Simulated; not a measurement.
Job for the program: U-B3LYP/cc-pVTZ on CH4O (SMILES CO), a point of a bond scan (R = 1.924 Å).

Input:
```yaml
crystal:
  periodic: [false, false, false]
  atoms:
    - {symbol: C, position_ang: [-0.62975669, 0.15473928, 0.15036511]}
    - {symbol: O, position_ang: [0.67883928, -0.24765555, -0.22921204]}
    - {symbol: H, position_ang: [-0.79856416, 0.05001788, 1.22795987]}
    - {symbol: H, position_ang: [-1.32460837, -0.50222009, -0.37088788]}
    - {symbol: H, position_ang: [-0.84623247, 1.18809559, -0.14286853]}
    - {symbol: H, position_ang: [1.95562252, 0.88148621, 0.66381656]}
basis:
  gaussian:
    orbitals: cc-pVTZ
hamiltonian:
  xc: {name: B3LYP}
magnetization: {spin_polarized: true, initial_magnetization: 0}
```

The head of its log:

```
WARN dft: RAYON_NUM_THREADS=1 ignored (pool sized by the plan → 1); use --threads N
Functional definition: B3LYP
integrals: 0.02 GiB planned
571 factors; their error is unknown
mean field: 0.34 GiB planned
mean field evaluation 1: about -3135.6834 eV, gradient 4.3e1 eV
mean field evaluation 2: about -3101.6809 eV, gradient 9.1e1 eV
```

Q: What total energy does the run end on?

A: -115.6199 hartree. Its determinant has ⟨S²⟩ = 0.60, a mixture of spin states.
